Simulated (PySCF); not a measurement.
Several species in one continuum solvent.

Computed with PySCF at PBE0/pcSseg-1, non-relativistic, each on one gas-phase PBE0-D3(BJ)/def2-SVP geometry that isn't relaxed in the solvent. The solvent is an IEF-PCM continuum (cavity from Bondi-type radii × 1.2). Only the electrostatic response of the medium enters.

Question: Order them by E(solvent) − E(gas) in acetone (ε = 20.49), most negative first (kJ/mol).
A. `[CH3:1][O:2][B:3]([O:4][CH3:5])[B:6]([Cl:7])[Cl:8]` with C1–O2–B3–O4 -179°, O2–B3–O4–C5 -1°
B. `CC#N`
C. `[CH3:1][S@+:2]([AlH3-:3])[CH2:4][S:5]([CH3:6])(=[O:7])=[O:8]` with C1–S2–C4–S5 -73°, S2–C4–S5–C6 -172°

Answer: C (-61.8), B (-27.0), A (-13.9).

```tsv
SMILES	charge	ΔE (kJ/mol)	polarisation term (kJ/mol)	HOMO shift (eV)	dipole gas (D)	dipole solvent (D)	atoms
C[S@+]([AlH3-])CS(C)(=O)=O	0	-61.8	-71.1	-0.18	3.73	4.80	19
CC#N	0	-27.0	-33.5	-0.13	3.98	5.03	6
COB(OC)B(Cl)Cl	0	-13.9	-15.3	-0.04	2.40	2.85	14
```

The polarisation term is half the interaction of the solute with the induced surface charges.

Time and hardware: 6 timed runs behind this (PBE0/pcSseg-1 NMR shielding; inputs of 6 to 19 atoms) took 3.4 to 42 s of wall time each (median 32 s), on one thread of Arm Neoverse V1 or Intel Xeon Platinum 8488C (where recorded). Some hosts were shared, so the times are rough.
